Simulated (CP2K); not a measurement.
# HF/aug-cc-pVTZ run of AlCl (aluminium monochloride)

What is the vertical singlet–triplet gap of AlCl (aluminium monochloride) at HF/aug-cc-pVTZ? 

The calculation is run with CP2K 2026.2.

1 further run of the same task is left out (it didn't finish).

### 1 The structure to begin with

AlCl has 2 atoms, charge 0, and is taken as a singlet. SMILES: `[Al][Cl]`. The bond length is the measured one.

Bond lengths: Al1–Cl2 2.130 Å.

### 2 A single-point energy at HF/aug-cc-pVTZ

The input, molecule.inp:

```
&FORCE_EVAL
    METHOD Quickstep
    &DFT
        BASIS_SET_FILE_NAME ./aug_cc_pvtz.basis
        POTENTIAL_FILE_NAME POTENTIAL
        &QS
            METHOD GAPW
            EPS_DEFAULT 1.0E-10
        &END
        &MGRID
            CUTOFF 280
            REL_CUTOFF 50
            NGRIDS 4
        &END
        &POISSON
            PERIODIC NONE
            POISSON_SOLVER MULTIPOLE
        &END
        &SCF
            SCF_GUESS ATOMIC
            EPS_SCF 1.0E-07
            MAX_SCF 100
            ADDED_MOS 3
            &DIAGONALIZATION
                ALGORITHM STANDARD
            &END
            &MIXING
                METHOD DIRECT_P_MIXING
                ALPHA 0.4
            &END
        &END
        &XC
            &XC_FUNCTIONAL NONE
            &END
            &HF
                FRACTION 1
                &SCREENING
                    EPS_SCHWARZ 1.0E-10
                &END
                &MEMORY
                    MAX_MEMORY 1050
                &END
            &END
        &END
        &PRINT
            &MOMENTS
                PERIODIC F
                REFERENCE COM
                MAX_MOMENT 1
            &END
            &MO ON
                ENERGIES T
                OCCUPATION_NUMBERS T
                NDIGITS 6
                &EACH
                    QS_SCF 0
                &END
                ADD_LAST NUMERIC
            &END
            &LOWDIN ON
            &END
            &HIRSHFELD OFF
            &END
            &MO_MOLDEN ON
                NDIGITS 8
            &END
        &END
    &END
    &SUBSYS
        &CELL
            ABC 8.6 8.6 10.7
            PERIODIC NONE
        &END
        &COORD
            UNIT bohr
            Al     0.0000000     0.0000000     0.0000000
            Cl     0.0000000     0.0000000     4.0253302
        &END
        &TOPOLOGY
            &CENTER_COORDINATES
            &END
        &END
        &KIND Al
            BASIS_SET aug-cc-pVTZ
            POTENTIAL ALL
            LEBEDEV_GRID 194
            RADIAL_GRID 100
        &END
        &KIND Cl
            BASIS_SET aug-cc-pVTZ
            POTENTIAL ALL
            LEBEDEV_GRID 194
            RADIAL_GRID 100
        &END
    &END
&END

&GLOBAL
    PROJECT molecule
    RUN_TYPE ENERGY
    PRINT_LEVEL MEDIUM
&END
```

Command:

```sh
$ OMP_NUM_THREADS=1 cp2k.psmp -i molecule.inp -o molecule.out
```

The program printed:

```text
CP2K| version string:                                       CP2K version 2026.2
[...]
 GLOBAL| Method name                                                        CP2K
[...]
 GLOBAL| Run type                                                         ENERGY
[...]
 DFT| Spin restricted Kohn-Sham (RKS) calculation                            RKS
 DFT| Multiplicity                                                             1
[...]
 DFT| Charge                                                                   0
[...]
 QS| Method:                                                                GAPW
[...]
 QS| Density cutoff [a.u.]:                                                140.0
[...]
 QS| Relative density cutoff [a.u.]:                                        25.0
[...]
                             - Atoms:                                          2
[...]
                             - Spherical basis functions:                    100
[...]
 Number of electrons:                                                         30
[...]
     1 P_Mix/Diag. 0.40E+00   33.5     0.69076666      -701.4454010491 -7.01E+02
[...]
    17 DIIS/Diag.  0.41E-07    0.4     0.00000003      -701.5107528382  1.82E-12
  *** SCF run converged in    17 steps ***
[...]
  Overlap energy of the core charge distribution:               0.00000000207827
  Self energy of the core charge distribution:               -304.78469264067684
  Core Hamiltonian energy:                                   -398.82744601625598
  Hartree energy:                                              47.89556378547838
  Exchange-correlation energy:                                  0.00000000000000
  Hartree-Fock Exchange energy:                               -45.72395092164319
[...]
                     Mulliken Population Analysis
 #  Atom  Element  Kind  Atomic population                           Net charge
       1     Al       1         12.687468                              0.312532
       2     Cl       2         17.312532                             -0.312532
 # Total charge                             30.000000                 -0.000000
[...]
  Dipole moment [Debye]
    X=  0.1457394E-08 Y=  0.1457396E-08 Z= -0.1474504E+01  Total=      1.4745043
 ENERGY| Total FORCE_EVAL ( QS ) energy [hartree]           -701.510752838163512
[...]
```

It took 41 s on 1 thread of Arm Neoverse V1, shared host; peak memory 0.57 GiB.

### 3 The triplet, same level

The input, molecule.xyz:

```xyz
2

Al     0.000000     0.000000     0.000000
Cl     0.000000     0.000000     2.130113
```

The input, qs.inp:

```
&FORCE_EVAL
  METHOD QS
  &DFT
    BASIS_SET_FILE_NAME ./aug_cc_pvtz.basis
    POTENTIAL_FILE_NAME POTENTIAL
    CHARGE 0
    MULTIPLICITY 3
    LSD T
    &QS
      METHOD GAPW
      EPS_DEFAULT 1.0E-10
    &END
    &MGRID
      CUTOFF 280
      REL_CUTOFF 50
      NGRIDS 4
    &END
    &POISSON
      PERIODIC NONE
      POISSON_SOLVER MULTIPOLE
    &END
    &SCF
      SCF_GUESS ATOMIC
      EPS_SCF 1.0E-06
      MAX_SCF 40
      &OT ON
        MINIMIZER DIIS
        PRECONDITIONER FULL_ALL
      &END
      &OUTER_SCF
        EPS_SCF 1.0E-06
        MAX_SCF 10
      &END
    &END
    &XC
      &XC_FUNCTIONAL NONE
      &END
      &HF
        FRACTION 1
        &SCREENING
          EPS_SCHWARZ 1.0E-10
          SCREEN_ON_INITIAL_P F
        &END
        &INTERACTION_POTENTIAL
          POTENTIAL_TYPE COULOMB
        &END
        &MEMORY
          MAX_MEMORY 1050
        &END
      &END
    &END
    &PRINT
      &MOMENTS
        PERIODIC F
        REFERENCE COM
        MAX_MOMENT 1
      &END
      &MO_CUBES
        NLUMO 5
        NHOMO -1
        WRITE_CUBE F
      &END
      &LOWDIN ON
      &END
      &HIRSHFELD OFF
      &END
    &END
  &END
  &SUBSYS
    &CELL
      ABC [angstrom] 8.6 8.6 10.7
      PERIODIC NONE
    &END
    &TOPOLOGY
      COORD_FILE_NAME molecule.xyz
      COORD_FILE_FORMAT XYZ
      &CENTER_COORDINATES
      &END
    &END
    &KIND Al
      BASIS_SET aug-cc-pVTZ
      POTENTIAL ALL
      LEBEDEV_GRID 194
      RADIAL_GRID 100
    &END
    &KIND Cl
      BASIS_SET aug-cc-pVTZ
      POTENTIAL ALL
      LEBEDEV_GRID 194
      RADIAL_GRID 100
    &END
  &END
&END
&GLOBAL
  PROJECT qs
  RUN_TYPE ENERGY
  PRINT_LEVEL MEDIUM
&END
```

Command:

```sh
$ OMP_NUM_THREADS=1 cp2k.psmp -i qs.inp > qs.out 2>&1
```

The program printed:

```text
CP2K| version string:                                       CP2K version 2026.2
[...]
 GLOBAL| Method name                                                        CP2K
[...]
 GLOBAL| Run type                                                         ENERGY
[...]
 DFT| Spin unrestricted (spin-polarized) Kohn-Sham calculation               UKS
 DFT| Multiplicity                                                             3
[...]
 DFT| Charge                                                                   0
[...]
 QS| Method:                                                                GAPW
[...]
 QS| Density cutoff [a.u.]:                                                140.0
[...]
 QS| Relative density cutoff [a.u.]:                                        25.0
[...]
                             - Atoms:                                          2
[...]
                             - Spherical basis functions:                    100
[...]
 Number of electrons:                                                         16
[...]
     1 OT DIIS     0.15E+00   33.7     0.15383501      -683.3441238026 -6.83E+02
[...]
    33 OT DIIS     0.15E+00    0.7     0.00000055      -701.4337714956 -1.39E-08
  *** SCF run converged in    33 steps ***
[...]
  Overlap energy of the core charge distribution:               0.00000000207827
  Self energy of the core charge distribution:               -304.78469264067684
  Core Hamiltonian energy:                                   -398.79014343327731
  Hartree energy:                                              48.00568292021664
  Exchange-correlation energy:                                  0.00000000000000
  Hartree-Fock Exchange energy:                               -45.77023637124350
[...]
                     Mulliken Population Analysis
 #  Atom  Element  Kind  Atomic population (alpha,beta) Net charge  Spin moment
       1     Al       1         7.310755     5.413550     0.275694     1.897205
       2     Cl       2         8.689245     8.586450    -0.275694     0.102795
 # Total charge and spin       16.000000    14.000000    -0.000000     2.000000
[...]
  Dipole moment [Debye]
    X= -0.4207855E-04 Y= -0.3642087E-04 Z= -0.2024809E+01  Total=      2.0248091
[...]
 WARNING : did not converge in ot_eigensolver
 number of iterations          299  exceeded maximum
 current gradient / target gradient   1.9918785586125505E-004  /    1.0000000000000001E-005
[...]
 WARNING : did not converge in ot_eigensolver
 number of iterations          299  exceeded maximum
 current gradient / target gradient   2.6581184958789940E-004  /    1.0000000000000001E-005
[...]
 HOMO - LUMO gap [eV] :   11.656773
 ENERGY| Total FORCE_EVAL ( QS ) energy [hartree]           -701.433771495577957
[...]
```

Wall time 90 s (1 thread of Arm Neoverse V1, shared host); peak memory 0.6 GiB.

### 4 What came out

At HF/aug-cc-pVTZ:

| quantity | value |
| --- | --- |
| singlet: total energy | -701.51075 Eh |
| singlet: dipole moment | 1.47 D |
| singlet: HOMO energy | -8.89 eV |
| singlet: LUMO energy | 0.52 eV |
| singlet: HOMO–LUMO gap | 9.41 eV |
| triplet: total energy | -701.43377 Eh |
| triplet: dipole moment | 2.02 D |
| triplet: HOMO energy (highest over α and β) | -6.62 eV |
| triplet: LUMO energy (lowest over α and β) | -0.76 eV |
| triplet: ⟨S²⟩ | 2.003 |
| vertical energy of the triplet above the singlet | 2.095 eV |

In words: At this shape the triplet lies 2.09 eV (202 kJ/mol) above the singlet.
